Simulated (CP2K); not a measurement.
**GFN0-xTB run of C3H5FO (SMILES CO/C=C/F)**

What is the energy difference between two shapes of C3H5FO at GFN0-xTB? 

Program for the calculation: CP2K 2026.2.

4 further runs of the same task are left out: 1 that didn't finish, 3 set aside as unsound or not needed.

## Step 1: The system as given

C3H5FO has 10 atoms, charge 0, and is taken as a singlet. As SMILES, `CO/C=C/F`. Geometry: relaxed at GFN2-xTB. This is one conformer, not always the lowest.

Bond lengths: C1–O2 1.410 Å, O2–C3 1.356 Å, C3–C4 1.325 Å, C4–F5 1.349 Å, C1–H6 1.088 Å, C1–H7 1.095 Å, C1–H8 1.095 Å, C3–H9 1.084 Å, C4–H10 1.077 Å. Some angles: C1–O2–C3 115.3°, O2–C3–C4 121.8°, C3–C4–F5 120.0°, O2–C1–H6 106.1°, O2–C1–H7 111.3°, O2–C1–H8 111.4°, O2–C3–H9 117.7°, C4–C3–H9 120.5°, C3–C4–H10 126.6°, F5–C4–H10 113.4°.

## Step 2: A single-point energy at GFN0-xTB

File molecule.xyz:

```xyz
10

C     -0.932230    -0.602660     1.256830
O     -0.330200     0.458040     0.548610
C      0.383680     0.092390    -0.544460
C      1.006290     0.983400    -1.301690
F      1.706290     0.579260    -2.381370
H     -1.456920    -0.147680     2.094590
H     -1.648750    -1.143820     0.630630
H     -0.182940    -1.305130     1.635940
H      0.431050    -0.963480    -0.784700
H      1.023720     2.049680    -1.154370
```

File qs.inp:

```
&GLOBAL
 PROJECT qs
 RUN_TYPE ENERGY
 PRINT_LEVEL MEDIUM
&END GLOBAL

&FORCE_EVAL
 METHOD Quickstep
 &DFT
  CHARGE 0
  MULTIPLICITY 1
  &QS
   METHOD XTB
   EPS_DEFAULT 1.0E-10
   &XTB
    GFN_TYPE 0
    CHECK_ATOMIC_CHARGES F
   &END XTB
  &END QS
  &POISSON
   PERIODIC NONE
   POISSON_SOLVER ANALYTIC
  &END POISSON
  &SCF
   SCF_GUESS ATOMIC
   EPS_SCF 1.0E-07
   MAX_SCF 150
   ADDED_MOS 4
   &DIAGONALIZATION
    ALGORITHM STANDARD
   &END DIAGONALIZATION
   &MIXING
    METHOD DIRECT_P_MIXING
    ALPHA 0.4
   &END MIXING
   &SMEAR ON
    METHOD FERMI_DIRAC
    ELECTRONIC_TEMPERATURE [K] 300
   &END SMEAR
  &END SCF
  &PRINT
   &MOMENTS
    PERIODIC F
    REFERENCE COM
    MAX_MOMENT 1
   &END MOMENTS
   &MO ON
    ENERGIES T
    OCCUPATION_NUMBERS T
    NDIGITS 6
    &EACH
     QS_SCF 0
    &END EACH
    ADD_LAST NUMERIC
   &END MO
   &HIRSHFELD OFF
   &END HIRSHFELD
  &END PRINT
 &END DFT
 &SUBSYS
  &CELL
   ABC [angstrom] 15.4 15.4 16.5
   PERIODIC NONE
  &END CELL
  &TOPOLOGY
   COORD_FILE_NAME molecule.xyz
   COORD_FILE_FORMAT XYZ
   &CENTER_COORDINATES
   &END CENTER_COORDINATES
  &END TOPOLOGY
 &END SUBSYS
&END FORCE_EVAL
```

Started as:

```console
OMP_NUM_THREADS=1 cp2k.psmp -i qs.inp > qs.out 2>&1
```

What it wrote, shortened:

```text
CP2K| version string:                                       CP2K version 2026.2
[...]
 GLOBAL| Method name                                                        CP2K
[...]
 GLOBAL| Run type                                                         ENERGY
[...]
                             - Atoms:                                         10
[...]
                             - Spherical basis functions:                     30
[...]
 Number of electrons:                                                         30
[...]
  Fermi energy:                                                -0.25552418145424
[...]
 TB_DIPOLE| Moment [Debye]         -1.69250796      -0.65312768       2.35094945
 TB_DIPOLE| Derivative [a.u.]       0.00000000       0.00000000       0.00000000
[...]
 ENERGY| Total FORCE_EVAL ( QS ) energy [hartree]            -16.202316313507293
[...]
```

It took 0.82 s on 1 thread of Intel Xeon 6975P-C (Granite Rapids), shared host; peak memory 0.19 GiB.

## Step 3: The distorted shape, same level

File molecule.xyz:

```xyz
10

C     -0.946257    -0.635602     1.269143
O     -0.352961     0.477611     0.510739
C      0.362216     0.112642    -0.524604
C      0.999186     0.952603    -1.314387
F      1.677198     0.581945    -2.363014
H     -1.450114    -0.125616     2.098769
H     -1.619371    -1.139751     0.620080
H     -0.168259    -1.318072     1.630682
H      0.421849    -0.984840    -0.779335
H      1.040327     2.034624    -1.174722
```

File mol.inp:

```
&GLOBAL
  PROJECT_NAME mol
  RUN_TYPE ENERGY
  PRINT_LEVEL MEDIUM
&END GLOBAL
&FORCE_EVAL
  METHOD QUICKSTEP
  &DFT
    CHARGE 0
    MULTIPLICITY 1
    &QS
      METHOD XTB
      EPS_DEFAULT 1.0E-10
      &XTB
        GFN_TYPE 0
        CHECK_ATOMIC_CHARGES F
      &END XTB
    &END QS
    &POISSON
      PERIODIC NONE
      POISSON_SOLVER ANALYTIC
    &END POISSON
    &SCF
      SCF_GUESS ATOMIC
      EPS_SCF 1.0E-07
      MAX_SCF 150
      ADDED_MOS 4
      &DIAGONALIZATION
        ALGORITHM STANDARD
      &END DIAGONALIZATION
      &MIXING
        METHOD DIRECT_P_MIXING
        ALPHA 0.4
      &END MIXING
      &SMEAR ON
        METHOD FERMI_DIRAC
        ELECTRONIC_TEMPERATURE [K] 300
      &END SMEAR
    &END SCF
    &PRINT
      &MOMENTS
        PERIODIC F
        REFERENCE COM
        MAX_MOMENT 1
      &END MOMENTS
      &MO ON
        ENERGIES T
        OCCUPATION_NUMBERS T
        NDIGITS 6
        &EACH
          QS_SCF 0
        &END EACH
        ADD_LAST NUMERIC
      &END MO
      &HIRSHFELD OFF
      &END HIRSHFELD
    &END PRINT
  &END DFT
  &SUBSYS
    &CELL
      ABC [angstrom] 15.3 15.4 16.5
      PERIODIC NONE
    &END CELL
    &TOPOLOGY
      COORD_FILE_NAME molecule.xyz
      COORD_FILE_FORMAT XYZ
      &CENTER_COORDINATES
      &END CENTER_COORDINATES
    &END TOPOLOGY
  &END SUBSYS
&END FORCE_EVAL
```

Started as:

```console
OMP_NUM_THREADS=1 cp2k.psmp mol.inp > mol.out
```

What it wrote, shortened:

```text
CP2K| version string:                                       CP2K version 2026.2
[...]
 GLOBAL| Method name                                                        CP2K
[...]
 GLOBAL| Run type                                                         ENERGY
[...]
                             - Atoms:                                         10
[...]
                             - Spherical basis functions:                     30
[...]
 Number of electrons:                                                         30
[...]
  Fermi energy:                                                -0.24427848711351
[...]
 TB_DIPOLE| Moment [Debye]         -1.82363211      -0.87773430       2.48741069
 TB_DIPOLE| Derivative [a.u.]       0.00000000       0.00000000       0.00000000
[...]
 ENERGY| Total FORCE_EVAL ( QS ) energy [hartree]            -16.196031017977283
[...]
```

Run time: 0.86 s. Hardware: 1 thread of Intel Xeon 6975P-C (Granite Rapids), shared host; peak memory 0.19 GiB.

## Step 4: Results

At GFN0-xTB:

| quantity | value |
| --- | --- |
| first shape: total energy | -16.20232 Eh |
| first shape: dipole moment (from atomic charges alone) | 2.97 D |
| first shape: HOMO energy | -10.36 eV |
| first shape: LUMO energy | -6.06 eV |
| first shape: HOMO–LUMO gap | 4.31 eV |
| first shape: dispersion energy | -5.25 kJ/mol |
| distorted shape: total energy | -16.19603 Eh |
| distorted shape: dipole moment (from atomic charges alone) | 3.21 D |
| distorted shape: HOMO energy | -10.21 eV |
| distorted shape: LUMO energy | -5.75 eV |
| distorted shape: HOMO–LUMO gap | 4.46 eV |
| distorted shape: dispersion energy | -5.23 kJ/mol |
| energy change with the atoms displaced | 0.171 eV |

**Reading.** With the atoms displaced the energy rises by 0.17 eV (16.5 kJ/mol). The first shape isn't relaxed at this level, so the change isn't measured from a minimum. The dipole (first shape) comes from point charges on the atoms alone, without atomic dipoles, so it is partial. The dipole (distorted shape) comes from point charges on the atoms alone, without atomic dipoles, so it is partial.
